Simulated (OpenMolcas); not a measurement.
**MgH (SMILES [MgH]), step by step**

We compute a series of 9 runs (ROHF/cc-pVTZ, CASSCF(3,5)/cc-pVTZ, CASPT2(3,5)/cc-pVTZ, CASPT2[IPEA 0](3,5)/cc-pVTZ, SC-NEVPT2(3,5)/cc-pVTZ, PC-NEVPT2(3,5)/cc-pVTZ, MC-PDFT[tPBE](3,5)/cc-pVTZ, MC-PDFT[ftPBE](3,5)/cc-pVTZ, and more) of MgH. 

Program for the calculation: OpenMolcas 26.06.

## Step 1: The system as given

The species is MgH (2 atoms), meant as a doublet with charge 0. SMILES: `[MgH]`. The Mg1–H2 distance was set to 2.005 Å, away from the relaxed value.

Bond lengths: Mg1–H2 2.005 Å.

## Step 2: The energy at ROHF/cc-pVTZ (run 1)

Input file input.xyz:

```xyz
2

Mg    -0.965455     0.316974    -0.501428
H      0.742670    -0.243830     0.385720
```

Input file step1.inp:

```
* HMg Hartree-Fock

&GATEWAY
 BasLib = $CurrDir
 Coord = input.xyz
 Basis = cc-pVTZ
 Group = NoSym

&SEWARD

&SCF
 UHF
 Spin = 2
 PrOrbitals = 1 2

&RASSCF
 FileOrb = $Project.UnaOrb
 Spin = 2
 Nactel = 1 0 0
 Inactive = 6
 Ras2 = 1
 OutOrbitals = Canonical
 OrbListing = Few
```

The basis set cc-pVTZ is read from a file made from the Basis Set Exchange's data (not shown).

On the command line:

```sh
$ export MOLCAS_MEM=1860
$ pymolcas step1.inp > step1.log
```

The program printed:

```text
--- Start Module: gateway ---
[...]
--- Stop Module: gateway /rc=_RC_ALL_IS_WELL_ ---
[...]
      Basis functions           48
[...]
--- Start Module: scf ---
[...]
       Convergence after  11 Iterations
[...]
::    Total SCF energy                               -200.1480842545
[...]
      Total spin, S                                     0.5154200683
[...]
--- Stop Module: scf /rc=_RC_ALL_IS_WELL_ ---
[...]
--- Start Module: rasscf ---
[...]
      Number of active orbitals                  1
[...]
      Spin quantum number                      0.5
[...]
      Active orbitals                            1
[...]
      Number of CSFs                             1
[...]
      Number of root(s) required                 1
[...]
      Convergence after 12 iterations
[...]
      printout of CI-coefficients larger than  0.05 for root  1
      energy=    -200.145892
      conf/sym  1     Coeff  Weight
             1  u   1.00000 1.00000
      Natural orbitals and occupation numbers for root  1
      sym 1:   1.000000
      ************************************************************************************************************************
      *                                                    Final results                                                     *
[...]
::    RASSCF root number  1 Total energy:   -200.14589228
[...]
      Total electronic charge=   13.000000
      Total            charge=   -0.000000
[...]
      Dipole Moment (debye):
      Origin of the operator (angstrom)=   -0.8966    0.2944   -0.4657
                   X= -2.0019E+00               Y=  6.5726E-01               Z= -1.0397E+00           Total=  2.3496E+00
      Quadrupole Moment (debye*angstrom):
[...]
--- Stop Module: rasscf /rc=_RC_ALL_IS_WELL_ ---
[...]
```

It took 6.9 s on 1 thread of Intel Xeon Platinum 8259CL at 2.50GHz (Skylake/Cascade Lake), shared host; peak memory 0.38 GiB.

## Step 3: A single-point energy at CASSCF(3,5)/cc-pVTZ (run 2)

input.xyz is that of step 2.

Input file step2.input:

```
* HMg CASSCF
&GATEWAY
BasLib=$CurrDir
Coord=input.xyz
Basis=cc-pVTZ
Group=NoSym
&SEWARD
&RASSCF
FileOrb=$CurrDir/step1.RasOrb
Spin=2
Nactel=3 0 0
Inactive=5
Ras2=5
OrbListing=Few
OrbAppear=Compact
```

The basis set cc-pVTZ is read from a file made from the Basis Set Exchange's data (not shown).

On the command line:

```sh
$ export MOLCAS_MEM=1860
$ pymolcas step2.input > step2.log
```

The program printed:

```text
--- Start Module: gateway ---
[...]
--- Stop Module: gateway /rc=_RC_ALL_IS_WELL_ ---
--- Start Module: seward ---
[...]
      Basis functions           48
--- Stop Module: seward /rc=_RC_ALL_IS_WELL_ ---
[...]
--- Start Module: rasscf ---
[...]
      Number of active orbitals                  5
[...]
      Spin quantum number                      0.5
[...]
      Active orbitals                            5
[...]
      Number of CSFs                            40
[...]
      Number of root(s) required                 1
[...]
 ###    WARNING: Large orbital rotation.                                     ###
 ###############################################################################
      Molecular orbital  10 of symmetry 1 MO space 2  weight is    0.379114
[...]
      Convergence after 34 iterations
[...]
      printout of CI-coefficients larger than  0.05 for root  1
      energy=    -200.175642
      conf/sym  11111     Coeff  Weight
             1  2u000  -0.98345 0.96718
             8  0u200  -0.06302 0.00397
            12  ud00u   0.06612 0.00437
            14  0200u  -0.06575 0.00432
            31  0u020  -0.06302 0.00397
            34  0u002  -0.11028 0.01216
      Natural orbitals and occupation numbers for root  1
      sym 1:   1.942851   1.002035   0.008548   0.008548   0.038018
      ************************************************************************************************************************
      *                                                    Final results                                                     *
[...]
::    RASSCF root number  1 Total energy:   -200.17564236
[...]
      Total electronic charge=   13.000000
      Total            charge=   -0.000000
[...]
      Dipole Moment (debye):
      Origin of the operator (angstrom)=   -0.8966    0.2944   -0.4657
                   X= -1.6195E+00               Y=  5.3170E-01               Z= -8.4111E-01           Total=  1.9008E+00
      Quadrupole Moment (debye*angstrom):
[...]
--- Stop Module: rasscf /rc=_RC_ALL_IS_WELL_ ---
[...]
```

Wall time 5.4 s (1 thread of Intel Xeon Platinum 8259CL at 2.50GHz (Skylake/Cascade Lake), shared host); peak memory 0.38 GiB.

Runs 3 to 8 aren't shown in full; the table further down has their settings and results.

## Step 4: A single-point energy at MRCI(3,5)/cc-pVTZ (run 9)

input.xyz is that of step 3.

Input file step9.input:

```
&GATEWAY
  BASLIB
  $CurrDir
  COORD
  input.xyz
  BASIS
  cc-pVTZ
  GROUP
  NoSym

&SEWARD

&RASSCF
  FILEORB
  $CurrDir/step2.RasOrb
  SPIN
  2
  NACTEL
  3 0 0
  INACTIVE
  5
  RAS2
  5
  ORBLISTING
  Few
  ORBAPPEAR
  Compact

&MOTRA
  LUMORB
  FROZEN
  1

&GUGA
  ELECTRONS
  11
  SPIN
  2
  INACTIVE
  4
  ACTIVE
  5
  CIALL
  1

&MRCI
  SDCI
```

The basis set cc-pVTZ is read from a file made from the Basis Set Exchange's data (not shown).

On the command line:

```sh
$ export MOLCAS_MEM=1860
$ pymolcas step9.input > step9.log
```

The program printed:

```text
--- Start Module: gateway ---
[...]
--- Stop Module: gateway /rc=_RC_ALL_IS_WELL_ ---
[...]
      Basis functions           48
[...]
      Number of active orbitals                  5
[...]
      Spin quantum number                      0.5
[...]
      Active orbitals                            5
[...]
      Number of CSFs                            40
[...]
      Number of root(s) required                 1
[...]
      Convergence after  4 iterations
[...]
      printout of CI-coefficients larger than  0.05 for root  1
      energy=    -200.175642
      conf/sym  11111     Coeff  Weight
             1  2u000  -0.98345 0.96718
             8  0u200  -0.06302 0.00397
            12  ud00u   0.06612 0.00437
            14  0200u  -0.06575 0.00432
            31  0u020  -0.06302 0.00397
            34  0u002  -0.11028 0.01216
      Natural orbitals and occupation numbers for root  1
      sym 1:   1.942851   1.002035   0.008548   0.008548   0.038018
      ************************************************************************************************************************
      *                                                    Final results                                                     *
[...]
::    RASSCF root number  1 Total energy:   -200.17564236
[...]
      Dipole Moment (debye):
      Origin of the operator (angstrom)=   -0.8966    0.2944   -0.4657
                   X= -1.6195E+00               Y=  5.3171E-01               Z= -8.4113E-01           Total=  1.9008E+00
      Quadrupole Moment (debye*angstrom):
[...]
      *** WARNING: Default frozen orbitals is overwritten by user input.
      *** Default values:   2
[...]
--- Start Module: guga ---
[...]
--- Stop Module: guga /rc=_RC_ALL_IS_WELL_ ---
--- Start Module: mrci ---
[...]
       (But an ACPF correction will be computed)
       USE THE DEFAULT ACPF G-VALUE GFAC=  0.18181818181818182
[...]
                      CI ENERGY:  -200.20837151
[...]
                ACPF CORRECTION:    -0.00060299
[...]
      Total electronic charge=   13.000000
      Total            charge=    0.000000
[...]
     ACPF CORRECTION:     -0.00060299
[...]
  CI State   1     Total energy:   -200.20837151     QDav:     -0.00074001     QACPF:     -0.00060299
[...]
--- Stop Module: mrci /rc=_RC_ALL_IS_WELL_ ---
[...]
```

Run time: 44 s. Hardware: 1 thread of Intel Xeon Platinum 8259CL at 2.50GHz (Skylake/Cascade Lake), shared host; peak memory 0.38 GiB.

## Step 5: The series

```csv
run,level,active rule,inactive,energy (Eh),dipole moment (D) of the reference,wall time
1,ROHF/cc-pVTZ,–,–,-200.145892,2.35,6.9 s
2,"CASSCF(3,5)/cc-pVTZ",full valence,5,-200.175642,1.90,5.4 s
3,"CASPT2(3,5)/cc-pVTZ",full valence,5,-200.203126,1.90,4.2 s
4,"CASPT2[IPEA 0](3,5)/cc-pVTZ",full valence,5,-200.204099,1.90,4.2 s
5,"SC-NEVPT2(3,5)/cc-pVTZ",full valence,5,-200.201552,1.90,3.6 s
6,"PC-NEVPT2(3,5)/cc-pVTZ",full valence,5,-200.201616,1.90,3.3 s
7,"MC-PDFT[tPBE](3,5)/cc-pVTZ",full valence,5,-200.490551,1.90,3.9 s
8,"MC-PDFT[ftPBE](3,5)/cc-pVTZ",full valence,5,-200.541789,1.90,3.3 s
9,"MRCI(3,5)/cc-pVTZ",full valence,5,-200.208372,1.90,44 s
```

## Step 6: Summary of results

| quantity | value |
| --- | --- |
| run 9, MRCI(3,5)/cc-pVTZ: total energy | -200.20837 Eh |
| run 9, MRCI(3,5)/cc-pVTZ: dipole moment (CASSCF density) | 1.90 D |

**Reading.** Below the ROHF energy at the same shape and in the same basis (cc-pVTZ): CASSCF(3,5) -29.8 mEh; CASPT2(3,5) -57.2 mEh; CASPT2[IPEA 0](3,5) -58.2 mEh; SC-NEVPT2(3,5) -55.7 mEh; PC-NEVPT2(3,5) -55.7 mEh; MRCI(3,5) -62.5 mEh. Active-space methods hold only the correlation inside their space unless a perturbation or CI step follows. All runs together took 78 s, the longest 44 s.
